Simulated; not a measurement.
# 1T (CdI2-type) PdTe2

Level of theory: PBE-D4 (PAW).

Cell: relaxed at this level.

```json
{
 "interlayer_binding_energy": "57.8 meV/Å²",
 "layer_repeat_distance": "5.059 Å"
}
```

Spin–orbit coupling is not included.

Computed values are for the static lattice.

Computing time: very roughly 4 core-minutes.
